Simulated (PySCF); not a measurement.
**One molecule, a ladder of functionals, a line**

Molecule: `F[C@@H]1CC[C@@H]1F`, C$_{4}$H$_{6}$F$_{2}$.

Atoms are numbered as in `[F:1][C@@H:2]1[CH2:3][CH2:4][C@@H:5]1[F:6]`. Hydrogens are named by the atom that carries them. Ha(C3), Ha(C4) are cis to F1 on the ring; Hb(C3), Hb(C4) are trans to F1 on the ring.

GIAO shieldings (ppm, equivalent atoms averaged) in PySCF 2.14 on the PBE0-D3(BJ)/def2-SVP geometry, basis pcSseg-2, gas phase, non-relativistic:

| functional | exact exchange (%) | σ(F1/F6) | σ(C2/C5) |
| --- | --- | --- | --- |
| BLYP | 0 | 375.8 | 78.2 |
| BP86 | 0 | 379.4 | 83.8 |
| PBE | 0 | 377.7 | 83.8 |
| B3LYP | 20 | 389.1 | 85.6 |
| PBE0 | 25 | 393.4 | 92.4 |
| mPW1PW91 | 25 | 393.7 | 91.7 |
| HF | 100 | 426.2 | 109.9 |

(1) Fit each shielding as a line in the percentage of exact exchange.

(2) What does the line predict for BHandHLYP (50 %), and what does the run give?

Answers

(1) σ(F1/F6) = 379.0 + 0.49 x (rms 1.9 ppm); σ(C2/C5) = 82.5 + 0.28 x (rms 2.4 ppm). The functionals also differ in their semilocal parts, which the line can't hold; Hartree–Fock has no correlation at all.

(2) σ(F1/F6): 403.5 predicted, 404.9 computed; σ(C2/C5): 96.5 predicted, 95.1 computed ppm.

Run times: 8 timed runs behind this (inputs of 12 atoms) needed 14 to 60 s of wall time each (median 37 s), on one thread of Arm Neoverse V1 or Intel Xeon 6975P-C. Of these: HF/pcSseg-2 NMR shielding, 14 s; mPW1PW91/pcSseg-2 NMR shielding, 60 s. Each time covers all that its run computed. The hosts were shared, so the times are rough.
